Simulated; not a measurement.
The input, for the program:

```yaml
crystal:
  periodic: [false, false, false]
  atoms:
    - {symbol: O, position_ang: [0.000000, -0.757817, 1.351907]}
    - {symbol: Ge, position_ang: [0.000000, 0.333827, 0.000000]}
    - {symbol: O, position_ang: [0.000000, -0.757817, -1.351907]}
basis:
  gaussian: {orbitals: aug-cc-pVDZ, fitting: {mean_field: def2-universal-jkfit}}
correlation: {active_space: {window: {electrons: 2, orbitals: 2}}}
magnetization: {spin_polarized: true, initial_magnetization: 0}
```

```sh
$ dft run in.yaml --threads 1 --pin off --events-out ev --progress --plain --max-ram 2393MiB
```

Question: How does this run end?

Answer: Refused. The input was made wrong on purpose (active space on unrestricted orbitals), so the run isn't a sound calculation of what was asked.
```
Error: invalid value for `correlation.active_space`: it starts from restricted Hartree–Fock orbitals; set hamiltonian.xc: hf without magnetization.spin_polarized
```

Time and hardware: the run behind this (3 atoms in its input) lasted 0.03 s of wall time on one thread of Arm Neoverse V1. The host was shared, so the time is rough. The program was a development build.
